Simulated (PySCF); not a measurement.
C3H9N, charge -1, doublet, at the geometry of the source list (a state made from the parent by changing its charge; the spin is typed, not shown lowest) (in this run its highest filled SCF level lies above zero, so its values depend strongly on the basis, on diffuse functions most of all); MP2/pcseg-1 run with PySCF.

PySCF was given this input:
```python
from pyscf import gto, scf, mp

mol = gto.Mole()
mol.atom = '''
    C    -0.357600    1.300200    0.294800
    N    -0.136800   -0.123200    0.438700
    C     1.266800   -0.452700    0.309200
    C    -0.942000   -0.877000   -0.498700
    H    -0.066700    1.678000   -0.698900
    H     0.221400    1.828800    1.050400
    H    -1.413400    1.514700    0.452500
    H     1.673700   -0.200100   -0.683500
    H     1.399100   -1.520300    0.477400
    H     1.831600    0.091100    1.064700
    H    -0.692900   -0.654800   -1.549100
    H    -0.790500   -1.941000   -0.323500
    H    -1.992700   -0.643600   -0.334100
'''
mol.basis = 'pcseg-1'
mol.charge = -1
mol.spin = 1
mol.verbose = 4
mol.build()

mf = scf.UHF(mol)
mf.kernel()

pt = mp.MP2(mf, frozen=4)
pt.kernel()
print('E(MP2) = %.10f' % pt.e_tot)
mf.analyze()
```

The log (banner, timings and long lists left out):

```
PySCF version 2.14.0

[INPUT] verbose = 4
[INPUT] num. atoms = 13
[INPUT] num. electrons = 35
[INPUT] charge = -1
[INPUT] spin (= nelec alpha-beta = 2S) = 1
[INPUT] symmetry False subgroup None
[INPUT] Mole.unit = angstrom
[INPUT] Symbol           X                Y                Z      unit          X                Y                Z       unit  Magmom
[...]
nuclear repulsion = 139.207885498508
number of shells = 30
number of NR pGTOs = 163
number of NR cGTOs = 101
basis = pcseg-1
ecp = {}

******** <class 'pyscf.scf.uhf.UHF'> ********
method = UHF
initial guess = minao
damping factor = 0
level_shift factor = 0
DIIS = <class 'pyscf.scf.diis.CDIIS'>
diis_start_cycle = 1
diis_space = 8
diis_damp = 0
SCF conv_tol = 1e-09
SCF conv_tol_grad = None
SCF max_cycles = 50
direct_scf = True
direct_scf_tol = 1e-13
number electrons alpha = 18  beta = 17
Set gradient conv threshold to 3.16228e-05
init E= -173.781216454493

cycle= 1 E= -173.032675039735  delta_E= 0.749  |g|= 0.234  |ddm|= 5.65
cycle= 2 E= -173.069245218642  delta_E= -0.0366  |g|= 0.0589  |ddm|= 0.785
cycle= 3 E= -173.072104491113  delta_E= -0.00286  |g|= 0.0175  |ddm|= 0.423
cycle= 4 E= -173.07239489691  delta_E= -0.00029  |g|= 0.00489  |ddm|= 0.14
cycle= 5 E= -173.072468610328  delta_E= -7.37e-05  |g|= 0.0026  |ddm|= 0.128
cycle= 6 E= -173.072509022964  delta_E= -4.04e-05  |g|= 0.0017  |ddm|= 0.112
cycle= 7 E= -173.07253617866  delta_E= -2.72e-05  |g|= 0.00109  |ddm|= 0.122
cycle= 8 E= -173.07254676426  delta_E= -1.06e-05  |g|= 0.000592  |ddm|= 0.0836
cycle= 9 E= -173.072550792788  delta_E= -4.03e-06  |g|= 0.00024  |ddm|= 0.0677
cycle= 10 E= -173.072551276296  delta_E= -4.84e-07  |g|= 0.000101  |ddm|= 0.0206
cycle= 11 E= -173.072551345456  delta_E= -6.92e-08  |g|= 2.54e-05  |ddm|= 0.0101
cycle= 12 E= -173.072551346841  delta_E= -1.39e-09  |g|= 1.07e-05  |ddm|= 0.000728
cycle= 13 E= -173.072551347069  delta_E= -2.28e-10  |g|= 5.13e-06  |ddm|= 0.000121
Extra cycle  E= -173.072551347102  delta_E= -3.34e-11  |g|= 3.49e-06  |ddm|= 2.26e-05
converged SCF energy = -173.072551347102  <S^2> = 0.75345025  2S+1 = 2.0034473

******** <class 'pyscf.mp.ump2.UMP2'> ********
nocc = (np.int64(14), np.int64(13)), nmo = (97, 97)
frozen orbitals 4
E(UMP2) = -173.710707198296  E_corr = -0.638155851193577
E(SCS-UMP2) = -173.706793480697  E_corr = -0.634242133594996
E_corr(same-spin) = -0.151782562889188
E_corr(oppo-spin) = -0.486373288304389
E(MP2) = -173.7107071983
**** SCF Summaries ****
Total Energy =                        -173.072551347102404
Nuclear Repulsion Energy =             139.207885498508091
One-electron Energy =                 -514.981070892203661
Two-electron Energy =                  202.700634046593166
Two-electron Coulomb Energy =          228.215159646733554
DFT Exchange-Correlation Energy =      -25.514525600140388
**** MO energy ****
                             alpha | beta                alpha | beta
[...]
To work with the spin densities directly, `use mulliken_meta_spin()` only printing them here.

 ** Mulliken spin pop alpha/beta on meta-lowdin orthogonal AOs **
 ** Mulliken Spin Density (per AO)  **
spin_pop of  0 C 1s        0.00000
spin_pop of  0 C 2s        0.05676
spin_pop of  0 C 3s        0.00731
spin_pop of  0 C 2px      -0.00587
spin_pop of  0 C 2py       0.02539
spin_pop of  0 C 2pz      -0.00392
spin_pop of  0 C 3px      -0.00012
spin_pop of  0 C 3py       0.00099
spin_pop of  0 C 3pz      -0.00007
spin_pop of  0 C 3dxy      0.00005
spin_pop of  0 C 3dyz      0.00004
spin_pop of  0 C 3dz^2    -0.00003
spin_pop of  0 C 3dxz     -0.00007
spin_pop of  0 C 3dx2-y2   -0.00004
spin_pop of  1 N 1s        0.00000
spin_pop of  1 N 2s        0.00035
spin_pop of  1 N 3s        0.00025
spin_pop of  1 N 2px      -0.00192
spin_pop of  1 N 2py      -0.00193
spin_pop of  1 N 2pz      -0.00130
spin_pop of  1 N 3px      -0.00002
spin_pop of  1 N 3py      -0.00002
spin_pop of  1 N 3pz      -0.00029
spin_pop of  1 N 3dxy     -0.00001
spin_pop of  1 N 3dyz      0.00001
[...]
spin_pop of  2 C 3py      -0.00010
spin_pop of  2 C 3pz      -0.00007
spin_pop of  2 C 3dxy      0.00007
spin_pop of  2 C 3dyz     -0.00006
spin_pop of  2 C 3dz^2    -0.00003
spin_pop of  2 C 3dxz      0.00004
spin_pop of  2 C 3dx2-y2   -0.00006
spin_pop of  3 C 1s        0.00000
spin_pop of  3 C 2s        0.05674
spin_pop of  3 C 3s        0.00731
spin_pop of  3 C 2px       0.00234
spin_pop of  3 C 2py       0.00127
spin_pop of  3 C 2pz       0.01199
spin_pop of  3 C 3px       0.00011
spin_pop of  3 C 3py       0.00009
spin_pop of  3 C 3pz       0.00060
spin_pop of  3 C 3dxy      0.00012
spin_pop of  3 C 3dyz     -0.00004
spin_pop of  3 C 3dz^2     0.00000
spin_pop of  3 C 3dxz     -0.00004
spin_pop of  3 C 3dx2-y2   -0.00007
spin_pop of  4 H 1s        0.02740
spin_pop of  4 H 2s        0.06748
spin_pop of  4 H 2px       0.00003
spin_pop of  4 H 2py       0.00023
spin_pop of  4 H 2pz       0.00005
spin_pop of  5 H 1s        0.03730
spin_pop of  5 H 2s        0.04238
spin_pop of  5 H 2px      -0.00003
spin_pop of  5 H 2py       0.00006
spin_pop of  5 H 2pz      -0.00003
spin_pop of  6 H 1s        0.03729
spin_pop of  6 H 2s        0.04237
spin_pop of  6 H 2px      -0.00009
spin_pop of  6 H 2py       0.00008
spin_pop of  6 H 2pz       0.00000
spin_pop of  7 H 1s        0.02740
spin_pop of  7 H 2s        0.06747
spin_pop of  7 H 2px       0.00021
spin_pop of  7 H 2py       0.00005
spin_pop of  7 H 2pz       0.00006
spin_pop of  8 H 1s        0.03729
spin_pop of  8 H 2s        0.04237
spin_pop of  8 H 2px       0.00009
spin_pop of  8 H 2py      -0.00009
spin_pop of  8 H 2pz       0.00000
spin_pop of  9 H 1s        0.03729
spin_pop of  9 H 2s        0.04237
spin_pop of  9 H 2px       0.00005
spin_pop of  9 H 2py      -0.00003
spin_pop of  9 H 2pz      -0.00003
spin_pop of  10 H 1s        0.02739
spin_pop of  10 H 2s        0.06746
spin_pop of  10 H 2px       0.00019
spin_pop of  10 H 2py       0.00016
spin_pop of  10 H 2pz      -0.00002
spin_pop of  11 H 1s        0.03730
spin_pop of  11 H 2s        0.04237
spin_pop of  11 H 2px       0.00002
spin_pop of  11 H 2py      -0.00009
spin_pop of  11 H 2pz       0.00006
spin_pop of  12 H 1s        0.03729
spin_pop of  12 H 2s        0.04237
spin_pop of  12 H 2px      -0.00008
spin_pop of  12 H 2py       0.00001
spin_pop of  12 H 2pz       0.00006
 ** Mulliken Spin Density (per atom)  **
spin density of  0 C =      0.08043
spin density of  1 N =     -0.00481
spin density of  2 C =      0.08042
spin density of  3 C =      0.08042
spin density of  4 H =      0.09520
spin density of  5 H =      0.07967
spin density of  6 H =      0.07966
spin density of  7 H =      0.09519
spin density of  8 H =      0.07965
spin density of  9 H =      0.07966
spin density of  10 H =      0.09518
spin density of  11 H =      0.07967
spin density of  12 H =      0.07965
 ** Mulliken pop alpha/beta on meta-lowdin orthogonal AOs **
 ** Mulliken pop       alpha | beta **
In total            18.00000 | 17.00000
 ** Mulliken atomic charges   ( Nelec_alpha | Nelec_beta ) **
charge of  0C =     -0.16110  (     3.12076      3.04033 )
charge of  1N =     -0.28399  (     3.63959      3.64440 )
charge of  2C =     -0.16109  (     3.12076      3.04033 )
charge of  3C =     -0.16108  (     3.12075      3.04033 )
charge of  4H =     -0.05298  (     0.57409      0.47889 )
charge of  5H =     -0.01231  (     0.54599      0.46632 )
charge of  6H =     -0.01230  (     0.54598      0.46632 )
charge of  7H =     -0.05298  (     0.57409      0.47889 )
charge of  8H =     -0.01229  (     0.54597      0.46632 )
charge of  9H =     -0.01228  (     0.54597      0.46631 )
charge of  10H =     -0.05297  (     0.57407      0.47889 )
charge of  11H =     -0.01233  (     0.54600      0.46633 )
charge of  12H =     -0.01229  (     0.54597      0.46632 )

WARN: System has nonzero charge -1; the dipole moment is origin-dependent.
Location of origin: [0. 0. 0.]

Dipole moment(X, Y, Z, Debye): -0.00653, -0.00607,  0.02110
```
